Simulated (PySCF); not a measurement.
One ligand Y is varied and pulled off as a radical: Zn(OCH3)1–Y. Gas-phase values, no solvent. One relaxed conformer stands for each flexible species; it need not be the lowest. Multiplicities are imposed; where one is given, others were not computed. Strings in code marks are SMILES.

These are B3LYP-D3(BJ)/def2-TZVP // BP86-D3(BJ)/def2-SVP run with PySCF values and carry that method's errors. B3LYP has the VWN-RPA correlation part, as in Gaussian. 

```json
[
 {"species": "Y = Cl ([Zn(OCH3)(Cl)])", "coordination number": "2", "charge on the central atom (meta-Löwdin) (e)": "1.26"},
 {"species": "Y = NH2 ([Zn(OCH3)(NH2)])", "coordination number": "2", "charge on the central atom (meta-Löwdin) (e)": "1.20"},
 {"species": "free radical OH (`[OH]`)", "coordination number": "–", "charge on the central atom (meta-Löwdin) (e)": "–"},
 {"species": "free radical NH2 (`[NH2]`)", "coordination number": "–", "charge on the central atom (meta-Löwdin) (e)": "–"},
 {"species": "free radical CH3 (`[CH3]`)", "coordination number": "–", "charge on the central atom (meta-Löwdin) (e)": "–"},
 {"species": "free radical OCH3 (`C[O]`)", "coordination number": "–", "charge on the central atom (meta-Löwdin) (e)": "–"},
 {"species": "free radical N(CH3)2 (`C[N]C`)", "coordination number": "–", "charge on the central atom (meta-Löwdin) (e)": "–"},
 {"species": "free radical SH", "coordination number": "–", "charge on the central atom (meta-Löwdin) (e)": "–"}
]
```
